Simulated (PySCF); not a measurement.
# C5H7F: core binding energies at several levels of theory, part 2 of 4

PySCF 2.14.0. Atoms count from 0.

## (5) Core holes by ΔSCF: PBE0, X2C

The job: settings as JSON, then the geometry in Å.

```
{"job": {"kind": "xps", "xc": "PBE0"}, "charge": 0, "multiplicity": 1}
C      1.992385     0.091760    -0.170098
C      0.629835     0.639319    -0.138761
C     -0.243363     1.559078     0.139765
C     -0.783127     0.337277    -0.547550
C     -1.584377    -0.693713     0.195407
F     -1.216738    -1.964485    -0.196969
H      2.012186    -0.903745     0.300322
H      2.318074    -0.048282    -1.213932
H      2.711540     0.748072     0.339969
H     -0.493079     2.541470     0.531904
H     -1.041412     0.390924    -1.620370
H     -2.666293    -0.580763     0.003123
H     -1.408741    -0.598967     1.281870
```

Method: delta-SCF UKS PBE0, pcX-2 on the ionised atom, pcseg-1 elsewhere, spin-free X2C.

The log of the run:

```text
ground state, core basis on atom 0 (C), 150 functions
  cycle   1  E = -294.23682535  |g| = 4.46e-01
  cycle   2  E = -294.22334172  |g| = 5.59e-01
  cycle   3  E = -294.27706949  |g| = 6.46e-02
  cycle   4  E = -294.27769742  |g| = 3.11e-02
  cycle   5  E = -294.27790661  |g| = 1.05e-02
  cycle   6  E = -294.27793064  |g| = 3.22e-03
  cycle   7  E = -294.27793434  |g| = 4.77e-04
  E(ground) = -294.27788358 Eh
hole in C 1s of atom 0
  cycle   1  E = -283.04147425  |g| = 1.51e+00
  cycle   2  E = -282.59103540  |g| = 1.65e+00
  cycle   3  E = -283.50155012  |g| = 4.26e-01
  cycle   4  E = -283.54410643  |g| = 3.05e-01
  cycle   5  E = -283.58919954  |g| = 3.23e-02
  cycle   6  E = -283.58960159  |g| = 1.40e-02
  cycle   7  E = -283.58970216  |g| = 2.36e-03
  cycle   8  E = -283.58970740  |g| = 1.53e-03
  cycle   9  E = -283.58970946  |g| = 5.63e-04
  cycle  10  E = -283.58970967  |g| = 3.29e-04
  E(ion) = -283.58964791 Eh   <S^2> = 0.7626   hole on atom = 1.000   binding energy = 290.842 eV
ground state, core basis on atom 1 (C), 150 functions
  cycle   1  E = -294.28213574  |g| = 6.02e-02
  cycle   2  E = -294.28207765  |g| = 2.41e-02
  cycle   3  E = -294.28204323  |g| = 2.69e-02
  cycle   4  E = -294.28220946  |g| = 4.81e-03
  cycle   5  E = -294.28221586  |g| = 2.47e-04
  E(ground) = -294.28217798 Eh
hole in C 1s of atom 1
  cycle   1  E = -283.03410193  |g| = 1.53e+00
  cycle   2  E = -282.26333524  |g| = 1.91e+00
  cycle   3  E = -283.51871564  |g| = 4.37e-01
  cycle   4  E = -283.57898749  |g| = 2.24e-01
  cycle   5  E = -283.60290705  |g| = 4.93e-02
  cycle   6  E = -283.60409182  |g| = 1.33e-02
  cycle   7  E = -283.60423294  |g| = 5.91e-03
  cycle   8  E = -283.60432819  |g| = 3.95e-03
  cycle   9  E = -283.60438685  |g| = 2.46e-03
  cycle  10  E = -283.60440700  |g| = 1.18e-03
  cycle  11  E = -283.60440898  |g| = 4.73e-04
  E(ion) = -283.60440287 Eh   <S^2> = 0.8005   hole on atom = 1.000   binding energy = 290.557 eV
ground state, core basis on atom 2 (C), 150 functions
  cycle   1  E = -294.28081365  |g| = 6.18e-02
  cycle   2  E = -294.28049857  |g| = 4.27e-02
  cycle   3  E = -294.28062436  |g| = 3.61e-02
  cycle   4  E = -294.28094461  |g| = 1.25e-03
  cycle   5  E = -294.28094465  |g| = 2.86e-04
  E(ground) = -294.28089838 Eh
hole in C 1s of atom 2
  cycle   1  E = -283.04394631  |g| = 1.52e+00
  cycle   2  E = -282.36943118  |g| = 1.82e+00
  cycle   3  E = -283.55287821  |g| = 3.79e-01
  cycle   4  E = -283.60397755  |g| = 1.74e-01
  cycle   5  E = -283.61739214  |g| = 3.83e-02
  cycle   6  E = -283.61812455  |g| = 1.26e-02
  cycle   7  E = -283.61822354  |g| = 3.96e-03
  cycle   8  E = -283.61826165  |g| = 2.33e-03
  cycle   9  E = -283.61827408  |g| = 1.57e-03
  cycle  10  E = -283.61827833  |g| = 6.56e-04
  cycle  11  E = -283.61827871  |g| = 2.38e-04
  E(ion) = -283.61822769 Eh   <S^2> = 0.7808   hole on atom = 1.000   binding energy = 290.146 eV
ground state, core basis on atom 3 (C), 150 functions
  cycle   1  E = -294.28083328  |g| = 5.97e-02
  cycle   2  E = -294.28076463  |g| = 2.43e-02
  cycle   3  E = -294.28073663  |g| = 2.64e-02
  cycle   4  E = -294.28090197  |g| = 4.33e-03
  cycle   5  E = -294.28090768  |g| = 2.92e-04
  E(ground) = -294.28078957 Eh
hole in C 1s of atom 3
  cycle   1  E = -283.04253206  |g| = 1.52e+00
  cycle   2  E = -282.44720171  |g| = 1.81e+00
  cycle   3  E = -283.56502392  |g| = 3.13e-01
  cycle   4  E = -283.59864167  |g| = 1.31e-01
  cycle   5  E = -283.60458262  |g| = 3.58e-02
  cycle   6  E = -283.60501893  |g| = 8.58e-03
  cycle   7  E = -283.60505788  |g| = 2.19e-03
  cycle   8  E = -283.60506314  |g| = 1.11e-03
  cycle   9  E = -283.60506440  |g| = 7.32e-04
  cycle  10  E = -283.60506436  |g| = 3.13e-04
  E(ion) = -283.60495592 Eh   <S^2> = 0.7647   hole on atom = 1.000   binding energy = 290.504 eV
ground state, core basis on atom 4 (C), 150 functions
  cycle   1  E = -294.28233909  |g| = 6.14e-02
  cycle   2  E = -294.28230237  |g| = 2.79e-02
  cycle   3  E = -294.28236988  |g| = 2.15e-02
  cycle   4  E = -294.28245231  |g| = 2.75e-03
  cycle   5  E = -294.28245291  |g| = 3.67e-04
  E(ground) = -294.28213427 Eh
hole in C 1s of atom 4
  cycle   1  E = -283.00235806  |g| = 1.51e+00
  cycle   2  E = -281.97308994  |g| = 2.01e+00
  cycle   3  E = -283.46716278  |g| = 4.01e-01
  cycle   4  E = -283.52887560  |g| = 1.85e-01
  cycle   5  E = -283.54438013  |g| = 6.06e-02
  cycle   6  E = -283.54563710  |g| = 2.30e-02
  cycle   7  E = -283.54586952  |g| = 6.01e-03
  cycle   8  E = -283.54589066  |g| = 3.82e-03
  cycle   9  E = -283.54590119  |g| = 1.24e-03
  cycle  10  E = -283.54590324  |g| = 7.54e-04
  cycle  11  E = -283.54590337  |g| = 1.98e-04
  E(ion) = -283.54555187 Eh   <S^2> = 0.7650   hole on atom = 1.000   binding energy = 292.157 eV
ground state, core basis on atom 5 (F), 150 functions
  cycle   1  E = -294.33044536  |g| = 1.10e-01
  cycle   2  E = -294.33029076  |g| = 4.55e-02
  cycle   3  E = -294.33027558  |g| = 4.69e-02
  cycle   4  E = -294.33059641  |g| = 2.62e-03
  cycle   5  E = -294.33059885  |g| = 8.10e-04
  cycle   6  E = -294.33059724  |g| = 1.32e-04
  E(ground) = -294.33035198 Eh
hole in F 1s of atom 5
  cycle   1  E = -268.03395269  |g| = 2.60e+00
  cycle   2  E = -267.98634480  |g| = 2.09e+00
  cycle   3  E = -268.87386266  |g| = 3.87e-01
  cycle   4  E = -268.90198091  |g| = 2.51e-01
  cycle   5  E = -268.93369881  |g| = 5.12e-02
  cycle   6  E = -268.93467986  |g| = 2.58e-02
  cycle   7  E = -268.93500664  |g| = 2.39e-03
  cycle   8  E = -268.93500935  |g| = 1.08e-03
  cycle   9  E = -268.93500895  |g| = 2.60e-04
  E(ion) = -268.93463484 Eh   <S^2> = 0.7556   hole on atom = 1.000   binding energy = 691.053 eV
```

It took 51 s on 1 thread of Arm Neoverse V1, shared host; peak memory 0.56 GiB.

The holes in one table. −ε is the ground-state orbital energy:

| hole | stands for | environment | ΔSCF (eV) | −ε (eV) | ⟨S²⟩ |
| --- | --- | --- | --- | --- | --- |
| C1s on C0 | C0 | allylic methyl carbon | 290.84 | 278.8 | 0.763 |
| C1s on C1 | C1 | fully substituted alkene carbon | 290.56 | 279.1 | 0.800 |
| C1s on C2 | C2 | alkene CH | 290.15 | 278.8 | 0.781 |
| C1s on C3 | C3 | three-membered-ring carbon | 290.50 | 278.8 | 0.765 |
| C1s on C4 | C4 | sp3 CH2 bonded to F | 292.16 | 280.0 | 0.765 |
| F1s on F5 | F5 | fluorine on an sp3 carbon | 691.05 | 673.8 | 0.756 |

## (6) Core-electron binding energies: PBE, X2C

Same as in step 5 but for these lines:

```diff
@@ -1,2 +1,2 @@
-{"job": {"kind": "xps", "xc": "PBE0"}, "charge": 0, "multiplicity": 1}
+{"job": {"kind": "xps", "xc": "PBE"}, "charge": 0, "multiplicity": 1}
 C      1.992385     0.091760    -0.170098
```

Level: delta-SCF UKS PBE, pcX-2 on the ionised atom, pcseg-1 elsewhere, spin-free X2C.

The log of the run:

```text
ground state, core basis on atom 0 (C), 150 functions
  cycle   1  E = -294.18951550  |g| = 5.40e-01
  cycle   2  E = -294.11326348  |g| = 8.29e-01
  cycle   3  E = -294.25480439  |g| = 1.24e-01
  cycle   4  E = -294.25712717  |g| = 6.47e-02
  cycle   5  E = -294.25803139  |g| = 2.59e-02
  cycle   6  E = -294.25819175  |g| = 4.34e-03
  cycle   7  E = -294.25819600  |g| = 1.21e-03
  cycle   8  E = -294.25819578  |g| = 2.74e-04
  E(ground) = -294.25813631 Eh
hole in C 1s of atom 0
  cycle   1  E = -283.03412427  |g| = 1.52e+00
  cycle   2  E = -281.72285779  |g| = 2.20e+00
  cycle   3  E = -283.31812863  |g| = 7.07e-01
  cycle   4  E = -283.41288126  |g| = 5.75e-01
  cycle   5  E = -283.58035348  |g| = 9.00e-02
  cycle   6  E = -283.58293390  |g| = 4.84e-02
  cycle   7  E = -283.58404776  |g| = 7.37e-03
  cycle   8  E = -283.58406799  |g| = 3.50e-03
  cycle   9  E = -283.58407585  |g| = 5.97e-04
  cycle  10  E = -283.58407537  |g| = 4.17e-04
  E(ion) = -283.58400528 Eh   <S^2> = 0.7602   hole on atom = 1.000   binding energy = 290.458 eV
ground state, core basis on atom 1 (C), 150 functions
  cycle   1  E = -294.26159804  |g| = 7.49e-02
  cycle   2  E = -294.26116002  |g| = 4.71e-02
  cycle   3  E = -294.26055551  |g| = 6.76e-02
  cycle   4  E = -294.26167187  |g| = 1.24e-02
  cycle   5  E = -294.26171366  |g| = 8.62e-04
  cycle   6  E = -294.26171186  |g| = 3.42e-04
  E(ground) = -294.26165810 Eh
hole in C 1s of atom 1
  cycle   1  E = -283.02873714  |g| = 1.54e+00
  cycle   2  E = -279.83087890  |g| = 2.76e+00
  cycle   3  E = -283.14538688  |g| = 9.96e-01
  cycle   4  E = -283.47160613  |g| = 5.37e-01
  cycle   5  E = -283.54801122  |g| = 3.18e-01
  cycle   6  E = -283.59545087  |g| = 7.65e-02
  cycle   7  E = -283.59839497  |g| = 2.23e-02
  cycle   8  E = -283.59855750  |g| = 9.30e-03
  cycle   9  E = -283.59860538  |g| = 2.51e-03
  cycle  10  E = -283.59861065  |g| = 1.51e-03
  cycle  11  E = -283.59861253  |g| = 6.32e-04
  cycle  12  E = -283.59861361  |g| = 2.99e-04
  E(ion) = -283.59859959 Eh   <S^2> = 0.7809   hole on atom = 1.000   binding energy = 290.157 eV
ground state, core basis on atom 2 (C), 150 functions
  cycle   1  E = -294.26053874  |g| = 7.65e-02
  cycle   2  E = -294.25933984  |g| = 7.34e-02
  cycle   3  E = -294.25936389  |g| = 7.24e-02
  cycle   4  E = -294.26071357  |g| = 5.10e-03
  cycle   5  E = -294.26071872  |g| = 8.38e-04
  cycle   6  E = -294.26071933  |g| = 3.13e-04
  E(ground) = -294.26064435 Eh
hole in C 1s of atom 2
  cycle   1  E = -283.03824741  |g| = 1.53e+00
  cycle   2  E = -280.77873534  |g| = 2.62e+00
  cycle   3  E = -283.38883880  |g| = 7.37e-01
  cycle   4  E = -283.52669426  |g| = 4.79e-01
  cycle   5  E = -283.59467313  |g| = 1.95e-01
  cycle   6  E = -283.61191974  |g| = 3.93e-02
  cycle   7  E = -283.61270227  |g| = 1.24e-02
  cycle   8  E = -283.61274957  |g| = 6.05e-03
  cycle   9  E = -283.61276709  |g| = 1.18e-03
  cycle  10  E = -283.61276867  |g| = 7.97e-04
  cycle  11  E = -283.61276891  |g| = 3.47e-04
  E(ion) = -283.61268717 Eh   <S^2> = 0.7715   hole on atom = 1.000   binding energy = 289.746 eV
ground state, core basis on atom 3 (C), 150 functions
  cycle   1  E = -294.26026521  |g| = 7.40e-02
  cycle   2  E = -294.26001501  |g| = 3.74e-02
  cycle   3  E = -294.25966762  |g| = 5.24e-02
  cycle   4  E = -294.26031036  |g| = 1.33e-02
  cycle   5  E = -294.26035526  |g| = 1.16e-03
  cycle   6  E = -294.26035535  |g| = 2.81e-04
  E(ground) = -294.26019270 Eh
hole in C 1s of atom 3
  cycle   1  E = -283.03611458  |g| = 1.53e+00
  cycle   2  E = -281.65778679  |g| = 2.31e+00
  cycle   3  E = -283.52365969  |g| = 4.32e-01
  cycle   4  E = -283.56855010  |g| = 2.98e-01
  cycle   5  E = -283.59748946  |g| = 8.05e-02
  cycle   6  E = -283.59972768  |g| = 2.14e-02
  cycle   7  E = -283.59994624  |g| = 5.97e-03
  cycle   8  E = -283.59995456  |g| = 4.59e-03
  cycle   9  E = -283.59996555  |g| = 6.23e-04
  cycle  10  E = -283.59996590  |g| = 2.69e-04
  E(ion) = -283.59981522 Eh   <S^2> = 0.7617   hole on atom = 1.000   binding energy = 290.084 eV
ground state, core basis on atom 4 (C), 150 functions
  cycle   1  E = -294.26237358  |g| = 7.64e-02
  cycle   2  E = -294.26207233  |g| = 5.01e-02
  cycle   3  E = -294.26219491  |g| = 4.40e-02
  cycle   4  E = -294.26251915  |g| = 6.52e-03
  cycle   5  E = -294.26252986  |g| = 1.32e-03
  cycle   6  E = -294.26252939  |g| = 5.99e-04
  cycle   7  E = -294.26252806  |g| = 6.24e-05
  E(ground) = -294.26212333 Eh
hole in C 1s of atom 4
  cycle   1  E = -282.99867050  |g| = 1.52e+00
  cycle   2  E = -279.70583561  |g| = 2.77e+00
  cycle   3  E = -283.04460716  |g| = 1.06e+00
  cycle   4  E = -283.45020585  |g| = 5.12e-01
  cycle   5  E = -283.53140408  |g| = 1.88e-01
  cycle   6  E = -283.53962176  |g| = 9.83e-02
  cycle   7  E = -283.54398922  |g| = 3.12e-02
  cycle   8  E = -283.54447347  |g| = 7.27e-03
  cycle   9  E = -283.54449759  |g| = 2.98e-03
  cycle  10  E = -283.54450157  |g| = 5.82e-04
  cycle  11  E = -283.54450118  |g| = 2.12e-04
  E(ion) = -283.54405377 Eh   <S^2> = 0.7620   hole on atom = 1.000   binding energy = 291.654 eV
ground state, core basis on atom 5 (F), 150 functions
  cycle   1  E = -294.31045951  |g| = 1.37e-01
  cycle   2  E = -294.30986581  |g| = 7.29e-02
  cycle   3  E = -294.30941987  |g| = 9.09e-02
  cycle   4  E = -294.31064174  |g| = 8.82e-03
  cycle   5  E = -294.31066132  |g| = 1.41e-03
  cycle   6  E = -294.31066175  |g| = 4.22e-04
  E(ground) = -294.31033167 Eh
hole in F 1s of atom 5
  cycle   1  E = -268.01986623  |g| = 2.61e+00
  cycle   2  E = -266.57073752  |g| = 2.73e+00
  cycle   3  E = -268.37389283  |g| = 1.01e+00
  cycle   4  E = -268.83011322  |g| = 4.45e-01
  cycle   5  E = -268.90306172  |g| = 2.01e-01
  cycle   6  E = -268.91602965  |g| = 1.27e-01
  cycle   7  E = -268.92394479  |g| = 2.22e-02
  cycle   8  E = -268.92417505  |g| = 4.37e-03
  cycle   9  E = -268.92418338  |g| = 1.48e-03
  cycle  10  E = -268.92418412  |g| = 3.59e-04
  E(ion) = -268.92368258 Eh   <S^2> = 0.7546   hole on atom = 1.000   binding energy = 690.806 eV
```

It took 27 s on 1 thread of Arm Neoverse V1, shared host; peak memory 0.56 GiB.

Binding energies by hole, beside the orbital energy of the ground state; the difference holds orbital relaxation and, for a density functional, its self-interaction error:

| hole | stands for | environment | ΔSCF (eV) | −ε (eV) | ⟨S²⟩ |
| --- | --- | --- | --- | --- | --- |
| C1s on C0 | C0 | allylic methyl carbon | 290.46 | 269.5 | 0.760 |
| C1s on C1 | C1 | fully substituted alkene carbon | 290.16 | 269.8 | 0.781 |
| C1s on C2 | C2 | alkene CH | 289.75 | 269.5 | 0.772 |
| C1s on C3 | C3 | three-membered-ring carbon | 290.08 | 269.5 | 0.762 |
| C1s on C4 | C4 | sp3 CH2 bonded to F | 291.65 | 270.6 | 0.762 |
| F1s on F5 | F5 | fluorine on an sp3 carbon | 690.81 | 659.8 | 0.755 |

## (7) Core-electron binding energies: HF, X2C

Same as in step 6 but for these lines:

```diff
@@ -1,2 +1,2 @@
-{"job": {"kind": "xps", "xc": "PBE"}, "charge": 0, "multiplicity": 1}
+{"job": {"kind": "xps", "xc": "HF"}, "charge": 0, "multiplicity": 1}
 C      1.992385     0.091760    -0.170098
```

With the program's defaults for keys left out, this is: delta-SCF UKS HF, pcX-2 on the ionised atom, pcseg-1 elsewhere, spin-free X2C.

The log of the run:

```text
ground state, core basis on atom 0 (C), 150 functions
  cycle   1  E = -292.75664924  |g| = 5.67e-01
  cycle   2  E = -292.83442475  |g| = 2.89e-01
  cycle   3  E = -292.84975298  |g| = 7.01e-02
  cycle   4  E = -292.85123753  |g| = 1.38e-02
  cycle   5  E = -292.85129446  |g| = 2.89e-03
  cycle   6  E = -292.85129891  |g| = 8.58e-04
  cycle   7  E = -292.85129928  |g| = 3.97e-04
  E(ground) = -292.85129928 Eh
hole in C 1s of atom 0
  cycle   1  E = -281.60153453  |g| = 1.49e+00
  cycle   2  E = -281.95244434  |g| = 7.54e-01
  cycle   3  E = -282.14077287  |g| = 1.27e-01
  cycle   4  E = -282.14738860  |g| = 4.32e-02
  cycle   5  E = -282.14841256  |g| = 1.64e-02
  cycle   6  E = -282.14887876  |g| = 9.49e-03
  cycle   7  E = -282.14908651  |g| = 4.13e-03
  cycle   8  E = -282.14913089  |g| = 2.09e-03
  cycle   9  E = -282.14914677  |g| = 1.86e-03
  cycle  10  E = -282.14915913  |g| = 1.82e-03
  cycle  11  E = -282.14918010  |g| = 1.78e-03
  cycle  12  E = -282.14922791  |g| = 1.70e-03
  cycle  13  E = -282.14939069  |g| = 1.21e-03
  cycle  14  E = -282.14945506  |g| = 5.91e-04
  cycle  15  E = -282.14944535  |g| = 7.43e-04
  cycle  16  E = -282.14945536  |g| = 3.48e-04
  E(ion) = -282.14945536 Eh   <S^2> = 0.8446   hole on atom = 1.000   binding energy = 291.212 eV
ground state, core basis on atom 1 (C), 150 functions
  cycle   1  E = -292.85780233  |g| = 3.11e-02
  cycle   2  E = -292.85792580  |g| = 5.90e-03
  cycle   3  E = -292.85793420  |g| = 3.04e-03
  cycle   4  E = -292.85793640  |g| = 4.90e-04
  E(ground) = -292.85793640 Eh
hole in C 1s of atom 1
  cycle   1  E = -281.59712630  |g| = 1.51e+00
  cycle   2  E = -281.84197867  |g| = 9.82e-01
  cycle   3  E = -282.15950832  |g| = 1.64e-01
  cycle   4  E = -282.17211775  |g| = 4.78e-02
  cycle   5  E = -282.17391975  |g| = 2.56e-02
  cycle   6  E = -282.17557385  |g| = 2.03e-02
  cycle   7  E = -282.17737612  |g| = 1.70e-02
  cycle   8  E = -282.17915802  |g| = 1.41e-02
  cycle   9  E = -282.18084941  |g| = 8.35e-03
  cycle  10  E = -282.18140285  |g| = 3.34e-03
  cycle  11  E = -282.18144861  |g| = 1.37e-03
  cycle  12  E = -282.18145566  |g| = 7.70e-04
  cycle  13  E = -282.18145661  |g| = 4.33e-04
  E(ion) = -282.18145661 Eh   <S^2> = 1.0724   hole on atom = 1.000   binding energy = 290.522 eV
ground state, core basis on atom 2 (C), 150 functions
  cycle   1  E = -292.85576768  |g| = 2.90e-02
  cycle   2  E = -292.85586394  |g| = 9.38e-03
  cycle   3  E = -292.85588091  |g| = 4.63e-03
  cycle   4  E = -292.85588605  |g| = 3.30e-04
  E(ground) = -292.85588605 Eh
hole in C 1s of atom 2
  cycle   1  E = -281.60612646  |g| = 1.50e+00
  cycle   2  E = -281.89402722  |g| = 9.23e-01
  cycle   3  E = -282.17402448  |g| = 1.44e-01
  cycle   4  E = -282.18389304  |g| = 4.24e-02
  cycle   5  E = -282.18531045  |g| = 2.21e-02
  cycle   6  E = -282.18653117  |g| = 1.50e-02
  cycle   7  E = -282.18749403  |g| = 1.03e-02
  cycle   8  E = -282.18796616  |g| = 7.01e-03
  cycle   9  E = -282.18829637  |g| = 3.63e-03
  cycle  10  E = -282.18838069  |g| = 1.76e-03
  cycle  11  E = -282.18839409  |g| = 8.40e-04
  cycle  12  E = -282.18839616  |g| = 4.58e-04
  E(ion) = -282.18839616 Eh   <S^2> = 0.8950   hole on atom = 1.000   binding energy = 290.277 eV
ground state, core basis on atom 3 (C), 150 functions
  cycle   1  E = -292.85666966  |g| = 3.02e-02
  cycle   2  E = -292.85679585  |g| = 6.77e-03
  cycle   3  E = -292.85680652  |g| = 3.55e-03
  cycle   4  E = -292.85680967  |g| = 5.25e-04
  cycle   5  E = -292.85680980  |g| = 2.48e-04
  E(ground) = -292.85680980 Eh
hole in C 1s of atom 3
  cycle   1  E = -281.60592759  |g| = 1.50e+00
  cycle   2  E = -281.91558435  |g| = 8.65e-01
  cycle   3  E = -282.16218645  |g| = 1.29e-01
  cycle   4  E = -282.16938719  |g| = 2.92e-02
  cycle   5  E = -282.17008890  |g| = 1.73e-02
  cycle   6  E = -282.17054729  |g| = 1.04e-02
  cycle   7  E = -282.17081730  |g| = 4.56e-03
  cycle   8  E = -282.17087079  |g| = 1.49e-03
  cycle   9  E = -282.17087540  |g| = 5.09e-04
  cycle  10  E = -282.17087580  |g| = 2.35e-04
  E(ion) = -282.17087580 Eh   <S^2> = 0.7935   hole on atom = 1.000   binding energy = 290.779 eV
ground state, core basis on atom 4 (C), 150 functions
  cycle   1  E = -292.85659912  |g| = 3.17e-02
  cycle   2  E = -292.85673484  |g| = 6.85e-03
  cycle   3  E = -292.85674592  |g| = 2.96e-03
  cycle   4  E = -292.85674817  |g| = 5.98e-04
  cycle   5  E = -292.85674836  |g| = 2.35e-04
  E(ground) = -292.85674836 Eh
hole in C 1s of atom 4
  cycle   1  E = -281.55462190  |g| = 1.48e+00
  cycle   2  E = -281.88150590  |g| = 8.11e-01
  cycle   3  E = -282.08736623  |g| = 1.52e-01
  cycle   4  E = -282.09577012  |g| = 4.56e-02
  cycle   5  E = -282.09680445  |g| = 1.87e-02
  cycle   6  E = -282.09739436  |g| = 1.21e-02
  cycle   7  E = -282.09777889  |g| = 6.36e-03
  cycle   8  E = -282.09789034  |g| = 2.99e-03
  cycle   9  E = -282.09791199  |g| = 1.69e-03
  cycle  10  E = -282.09791783  |g| = 9.81e-04
  cycle  11  E = -282.09792036  |g| = 3.53e-04
  E(ion) = -282.09792036 Eh   <S^2> = 0.7983   hole on atom = 1.000   binding energy = 292.763 eV
ground state, core basis on atom 5 (F), 150 functions
  cycle   1  E = -292.90677124  |g| = 3.83e-02
  cycle   2  E = -292.90685449  |g| = 8.41e-03
  cycle   3  E = -292.90686331  |g| = 4.66e-03
  cycle   4  E = -292.90686650  |g| = 5.43e-04
  cycle   5  E = -292.90686666  |g| = 1.82e-04
  E(ground) = -292.90686666 Eh
hole in F 1s of atom 5
  cycle   1  E = -266.61856262  |g| = 2.56e+00
  cycle   2  E = -267.28412209  |g| = 1.17e+00
  cycle   3  E = -267.50962199  |g| = 8.57e-02
  cycle   4  E = -267.51162139  |g| = 2.17e-02
  cycle   5  E = -267.51187295  |g| = 1.21e-02
  cycle   6  E = -267.51196583  |g| = 3.68e-03
  cycle   7  E = -267.51197679  |g| = 1.24e-03
  cycle   8  E = -267.51197812  |g| = 4.72e-04
  E(ion) = -267.51197812 Eh   <S^2> = 0.7616   hole on atom = 1.000   binding energy = 691.030 eV
```

Run time: 29 s. Hardware: 1 thread of Arm Neoverse V1, shared host; peak memory 0.56 GiB.

The holes in one table. −ε is the ground-state orbital energy:

| hole | stands for | environment | ΔSCF (eV) | −ε (eV) | ⟨S²⟩ |
| --- | --- | --- | --- | --- | --- |
| C1s on C0 | C0 | allylic methyl carbon | 291.21 | 306.1 | 0.845 |
| C1s on C1 | C1 | fully substituted alkene carbon | 290.52 (doubtful) | 306.4 | 1.072 |
| C1s on C2 | C2 | alkene CH | 290.28 (doubtful) | 306.1 | 0.895 |
| C1s on C3 | C3 | three-membered-ring carbon | 290.78 | 306.1 | 0.794 |
| C1s on C4 | C4 | sp3 CH2 bonded to F | 292.76 | 307.5 | 0.798 |
| F1s on F5 | F5 | fluorine on an sp3 carbon | 691.03 | 715.3 | 0.762 |

Doubtful: the ion did not converge, its hole moved, or its ⟨S²⟩ is well above 0.75. Rows just under that mark are hardly safer.

[end of part 2 of 4]
